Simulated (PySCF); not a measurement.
# HF (hydrogen fluoride) at 6 levels

We compute a comparison of 6 runs (M06-2X/6-31G*, UPBE0/6-31G*, wB97X-V/6-31G*, CCSDTQ/6-31G*, NEVPT2(8,5)/6-31G*, UCCSD(T)/6-31G*) of HF (hydrogen fluoride). Input form: a Python script.

Program for the calculation: PySCF 2.14.0.

2 further runs of the same task are left out: 2 set aside as unsound or not needed.

## (1) The molecule

The species is HF (2 atoms), meant as a singlet with charge 0. SMILES: `F`. The F1–H2 distance was set to 1.104 Å, away from the relaxed value.

Bond lengths: F1–H2 1.104 Å.

## (2) The energy at M06-2X/6-31G(d) (spherical functions) (run 1)

job.py reads:

```python
from pyscf import gto, dft

system = gto.Mole()
system.atom = '''
F   -0.546040   0.202455  -0.274980
H    0.390000  -0.144600   0.196400
'''
system.max_memory = 1860
system.spin = 0
system.verbose = 3
system.basis = '6-31g*'
system.build()

myscf = dft.RKS(system, xc='m06-2x')
myscf.grids.level = 5
myscf.conv_tol = 1e-10
myscf.kernel()
if not myscf.converged:
    myscf = myscf.newton().run(myscf.mo_coeff, myscf.mo_occ)

etot = myscf.e_tot
print(f'total energy: {etot:.8f} hartree')
```

Started as:

```
$ OMP_NUM_THREADS=1 python job.py
```

What it wrote:

```text
converged SCF energy = -100.360694138722
total energy: -100.36069414 hartree
```

Wall time 1.6 s (1 thread of Arm Neoverse V1, shared host); peak memory 0.17 GiB.

## (3) The energy at UPBE0/6-31G(d) (spherical functions) (run 2)

job.py reads:

```python
from pyscf import gto, dft

molecule = gto.M(
    atom='''
F   -0.546040   0.202455  -0.274980
H    0.390000  -0.144600   0.196400
''',
    spin=0,
    max_memory=1860,
    basis='6-31g*',
    verbose=3,
)

myscf = dft.UKS(molecule, xc='pbe0')
myscf.grids.level = 5
myscf.conv_tol = 1e-10
myscf.kernel()
if not myscf.converged:
    myscf = myscf.newton().run(myscf.mo_coeff, myscf.mo_occ)
for _ in range(3):
    mo, _, stable, _ = myscf.stability(return_status=True)
    if stable:
        break
    myscf.kernel(myscf.make_rdm1(mo, myscf.mo_occ))

etot = myscf.e_tot
print('E(%s) = %.9f' % ('PBE0', etot))
```

Started as:

```
$ OMP_NUM_THREADS=1 python job.py
```

What it wrote:

```text
converged SCF energy = -100.301668505992  <S^2> = 0  2S+1 = 1
<class 'pyscf.dft.uks.UKS'> wavefunction is stable in the internal stability analysis
E(PBE0) = -100.301668506
```

Wall time 3.3 s (1 thread of Arm Neoverse V1, shared host); peak memory 0.23 GiB.

Runs 3 to 5 aren't shown in full; the table further down has their settings and results.

## (4) The energy at UCCSD(T)/6-31G(d) (spherical functions) (run 6)

run.py reads:

```python
from pyscf import gto, cc

mol = gto.M(
    atom='''
F       -0.546040       0.202455      -0.274980
H        0.390000      -0.144600       0.196400
''',
    verbose=3,
    basis='6-31g*',
    max_memory=1860,
    spin=0,
    charge=0,
)

mf = mol.UHF()
mf.conv_tol = 1e-10
mf.kernel()
if not mf.converged:
    mf = mf.newton().run(mf.mo_coeff, mf.mo_occ)
for _ in range(3):
    mo, _, stable, _ = mf.stability(return_status=True)
    if stable:
        break
    mf.kernel(mf.make_rdm1(mo, mf.mo_occ))

mycc = cc.CCSD(mf, frozen=1)
mycc.kernel()
e_t = mycc.ccsd_t()
e_tot = mycc.e_tot + e_t
print('Final energy', e_tot)
```

Started as:

```
$ OMP_NUM_THREADS=1 python run.py
```

What it wrote:

```text
converged SCF energy = -99.9711607831425  <S^2> = 8.7041485e-13  2S+1 = 1
<class 'pyscf.scf.uhf.UHF'> wavefunction is stable in the internal stability analysis
E(UCCSD) = -100.1637064390623  E_corr = -0.1925456559198331
UCCSD(T) correction = -0.00208871350624426
Final energy -100.16579515256855
```

Run time: 0.99 s. Hardware: 1 thread of Arm Neoverse V1, shared host; peak memory 0.12 GiB.

## (5) The series

```tsv
run	level	follow instability	nlc grid	energy (Eh)	dipole moment (D) of the reference	HOMO energy (eV)	LUMO energy (eV)	wall time
1	M06-2X/6-31G* (spherical functions)	–	–	-100.360694	2.14	-12.62	1.60	1.6 s
2	UPBE0/6-31G* (spherical functions)	yes	–	-100.301669	2.09	-10.30	0.45	3.3 s
3	wB97X-V/6-31G* (spherical functions)	–	1	-100.361057	2.07	-12.90	2.88	3.3 s
4	CCSDTQ/6-31G* (spherical functions)	–	–	-100.166389	2.30	-16.67	4.32	65 s
5	NEVPT2(8,5)/6-31G* (spherical functions)	–	–	-100.147063	2.30	-16.67	4.32	1.4 s
6	UCCSD(T)/6-31G* (spherical functions)	yes	–	-100.165795	2.30	-16.67	4.32	0.99 s
```

## (6) Results

```
                                         quantity          value
                              run 6: total energy  -100.16580 Eh
      run 6: dipole moment (Hartree–Fock density)         2.30 D
       run 6: HOMO energy (Hartree–Fock orbitals)      -16.67 eV
       run 6: LUMO energy (Hartree–Fock orbitals)        4.32 eV
     run 6: HOMO–LUMO gap (Hartree–Fock orbitals)       20.99 eV
run 6: correlation energy (1 core orbital frozen)     -194.6 mEh
                            run 6: (T) correction      -2.09 mEh
                             run 6: T1 diagnostic          0.009
```

In words: Over runs 1, 2, 3 the dipole moment (its size) runs from 2.07 D (wB97X-V/6-31G*) to 2.14 D (M06-2X/6-31G*). Over runs 1, 2, 3 the HOMO–LUMO gap runs from 10.75 eV (UPBE0/6-31G*) to 15.78 eV (wB97X-V/6-31G*). Totals of different functionals can't be ranked against each other. All runs together took 76 s, the longest 65 s.
